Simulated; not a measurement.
**How the band gap of K₃Sb (Fm-3m, No. 225; cell taken from a computed entry) moves with the method**

No measured value is used here.

| level (code) | value (eV) |
|---|---|
| LDA | ___ |
| PBE | 0.89 |
| r²SCAN | 1.43 |
| HSE06 | 1.46 |
| G0W0@PBEsol | 1.38 |

What belongs in the gaps?


- LDA, value (eV): 0.69

Computed values are for a static lattice. Spin–orbit coupling is included only where a level's name says +SOC; with heavier elements it mostly lowers gaps and can invert bands.  Values are at the PBEsol cell; G0W0@PBEsol at a slightly larger fixed cell, not relaxed at this level and not confirmed as the measured one, and uncertain by about 0.05 eV, mostly from the k mesh, so its order against r²SCAN and HSE06 is not settled. Cutoffs and k meshes differ between the levels. The program's density-functional and Hartree–Fock values are scalar-relativistic unless marked +SOC, with PAW data made under PBE.
